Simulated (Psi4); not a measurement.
# U-revPBE/cc-pVDZ run of C4H2N (3-cyano propargyl radical)

Aim: the vertical ionisation energy of C4H2N (3-cyano propargyl radical) at U-revPBE/cc-pVDZ, from 2 runs. 

The calculation is run with Psi4 1.11.

## Step 1: Starting point

C4H2N: 7 atoms, total charge 0, spin state doublet. As SMILES, `[CH2]C#CC#N`. Geometry: relaxed at PBE0-D4/def2-TZVP.

Bond lengths: C1–C2 1.347 Å, C2–C3 1.232 Å, C3–C4 1.352 Å, C4–N5 1.161 Å, C1–H6 1.083 Å, C1–H7 1.083 Å. Angles: C1–C2–C3 180.0°, C2–C3–C4 180.0°, C3–C4–N5 180.0°, C2–C1–H6 120.7°, C2–C1–H7 120.7°, H6–C1–H7 118.7°.

## Step 2: The energy at U-revPBE/cc-pVDZ

calc.dat

```
memory 2.2 GB

molecule {
  0 2
  C     -0.701580     1.011680     1.160530
  C     -0.142800     0.206020     0.236250
  C      0.367910    -0.530380    -0.608550
  C      0.928280    -1.338610    -1.535550
  N      1.409810    -2.033040    -2.332040
  H     -1.626620     0.732290     1.650610
  H     -0.235000     1.952040     1.428770
  symmetry c1
  no_reorient
  no_com
}

set basis cc-pVDZ
set reference uks
set puream true
set e_convergence 1e-09
set d_convergence 1e-08
set scf_type pk
set dft_radial_points 99
set dft_spherical_points 590
set maxiter 100

energy("revpbe")
print_variables()
```

The run is started by

```
$ psi4 -i calc.dat -o calc.out -n 1
```

calc.out:

```text
[...]
  Running in c1 symmetry.
[...]
  Nuclear repulsion =  115.365742552102560
[...]
  Multiplicity = 2
[...]
  Nalpha       = 17
  Nbeta        = 16
[...]
    Number of basis functions: 80
[...]
   @UKS iter   1:  -207.95353983596652   -3.59057e-01   8.20553e-03 ADIIS/DIIS
[...]
   @UKS iter  15:  -208.22159040403093   -8.24230e-13   9.60965e-09 DIIS
[...]
   @S^2 Observed:                7.651218862E-01
[...]
    Orbital Energies [Eh]
    ---------------------
    Alpha Occupied:
       1A    -14.026382     2A     -9.966348     3A     -9.966135
       4A     -9.964845     5A     -9.962714     6A     -0.847398
       7A     -0.762810     8A     -0.693776     9A     -0.594123
      10A     -0.463342    11A     -0.434606    12A     -0.369191
      13A     -0.352245    14A     -0.326086    15A     -0.310770
      16A     -0.262874    17A     -0.211618
    Alpha Virtual:
      18A     -0.079640    19A     -0.040489    20A      0.041665
      21A      0.078475    22A      0.126880    23A      0.137363
      24A      0.137968    25A      0.197702    26A      0.265647
[...]
  @UKS Final Energy:  -208.22159040403093
   => Energetics <=
    Nuclear Repulsion Energy =            115.3657425521025601
    One-Electron Energy =                -507.3621464579562712
    Two-Electron Energy =                 212.9617815517408133
    DFT Exchange-Correlation Energy =     -29.1869680499180575
    Empirical Dispersion Energy =           0.0000000000000000
    VV10 Nonlocal Energy =                  0.0000000000000000
    Total Energy =                       -208.2215904040309340
  UHF NO Occupations:
  HONO-2 :   15  A 1.9990456
  HONO-1 :   16  A 1.9953156
[...]
 Multipole Moments:
 ------------------------------------------------------------------------------------
     Multipole            Electronic (a.u.)      Nuclear  (a.u.)        Total (a.u.)
 ------------------------------------------------------------------------------------
 L = 1.  Multiply by 2.5417464519 to convert [e a0] to [Debye]
 Dipole X            :        -20.9251044           20.2539145           -0.6711899
 Dipole Y            :         30.1730035          -29.2051315            0.9678721
 Dipole Z            :         34.6128495          -33.5026143            1.1102352
 Magnitude           :                                                    1.6186088
[...]
```

Run time: 32 s. Hardware: 1 thread of Intel Xeon Platinum 8259CL at 2.50GHz (Skylake/Cascade Lake), shared host; peak memory 1.1 GiB.

## Step 3: The singlet cation, same level

c4h2n.xyz

```xyz
7
C4H2N
C     -0.701580     1.011680     1.160530
C     -0.142800     0.206020     0.236250
C      0.367910    -0.530380    -0.608550
C      0.928280    -1.338610    -1.535550
N      1.409810    -2.033040    -2.332040
H     -1.626620     0.732290     1.650610
H     -0.235000     1.952040     1.428770
```

job.py

```python
import psi4

psi4.set_memory('2200 MB')
psi4.set_num_threads(1)
psi4.set_output_file('run.log', False)

with open('c4h2n.xyz') as f:
    atoms = ''.join(f.readlines()[2:])
m = psi4.geometry('1 1\n' + atoms + 'symmetry c1\nno_reorient\nno_com')

psi4.set_options({
    'basis': 'cc-pVDZ',
    'reference': 'rks',
    'puream': True,
    'e_convergence': 1e-09,
    'd_convergence': 1e-08,
    'scf_type': 'pk',
    'dft_radial_points': 99,
    'dft_spherical_points': 590,
})

e_tot, wfn = psi4.energy('revpbe', return_wfn=True)
psi4.oeprop(wfn, 'LOWDIN_CHARGES', 'QUADRUPOLE', 'WIBERG_LOWDIN_INDICES')
print(f'revpbe energy: {e_tot:.10f} Eh')
```

The run is started by

```
$ python job.py
```

run.log:

```text
[...]
  Running in c1 symmetry.
[...]
  Nuclear repulsion =  115.365742552102560
[...]
  Multiplicity = 1
[...]
  Nalpha       = 16
  Nbeta        = 16
[...]
    Number of basis functions: 80
[...]
   @RKS iter   1:  -207.74140624554903   -1.46923e-01   6.19656e-03 ADIIS/DIIS
[...]
   @RKS iter  14:  -207.89355994189503   -9.94760e-13   7.29822e-10 DIIS
[...]
    Orbital Energies [Eh]
    ---------------------
    Doubly Occupied:
       1A    -14.280261     2A    -10.251720     3A    -10.248760
       4A    -10.218102     5A    -10.202484     6A     -1.086217
       7A     -1.017979     8A     -0.944284     9A     -0.847344
      10A     -0.713453    11A     -0.677926    12A     -0.608172
      13A     -0.586816    14A     -0.547328    15A     -0.546741
      16A     -0.501842
[...]
  @RKS Final Energy:  -207.89355994189503
   => Energetics <=
    Nuclear Repulsion Energy =            115.3657425521025601
    One-Electron Energy =                -499.1014362315473818
    Two-Electron Energy =                 204.6738197626143005
    DFT Exchange-Correlation Energy =     -28.8316860250645206
    Empirical Dispersion Energy =           0.0000000000000000
    VV10 Nonlocal Energy =                  0.0000000000000000
    Total Energy =                       -207.8935599418950346
[...]
 Multipole Moments:
 ------------------------------------------------------------------------------------
     Multipole            Electronic (a.u.)      Nuclear  (a.u.)        Total (a.u.)
 ------------------------------------------------------------------------------------
 L = 1.  Multiply by 2.5417464519 to convert [e a0] to [Debye]
 Dipole X            :        -20.6601548           20.2539145           -0.4062402
 Dipole Y            :         29.7909594          -29.2051315            0.5858279
 Dipole Z            :         34.1745742          -33.5026143            0.6719598
 Magnitude           :                                                    0.9796711
 L = 2.  Multiply by 1.3450342976 to convert [e a0^2] to [Debye ang]
 Quadrupole XX       :       -107.9345861           91.6766422          -16.2579440
 Quadrupole XY       :        121.7226331         -124.1833311           -2.4606981
[...]
```

The script printed:

```text
revpbe energy: -207.8935599419 Eh
```

Run time: 23 s. Hardware: 1 thread of Intel Xeon Platinum 8259CL at 2.50GHz (Skylake/Cascade Lake), shared host; peak memory 1.1 GiB.

## Step 4: Results

At U-revPBE/cc-pVDZ:

```
                                          quantity          value
                       doublet C4H2N: total energy  -208.22159 Eh
                      doublet C4H2N: dipole moment         4.11 D
 doublet C4H2N: HOMO energy (highest over α and β)       -5.76 eV
  doublet C4H2N: LUMO energy (lowest over α and β)       -4.45 eV
                               doublet C4H2N: ⟨S²⟩          0.765
                      singlet cation: total energy  -207.89356 Eh
                       singlet cation: HOMO energy      -13.66 eV
                       singlet cation: LUMO energy      -12.05 eV
                     singlet cation: HOMO–LUMO gap        1.61 eV
vertical ionisation energy (to the singlet cation)       8.926 eV
```

Removing an electron at fixed nuclei costs 8.93 eV (206 kcal/mol). Only the singlet of the ionised species was computed; a triplet could lie lower. With no_com the log's rotational constants are taken about the origin, not the centre of mass, so they aren't the molecule's.
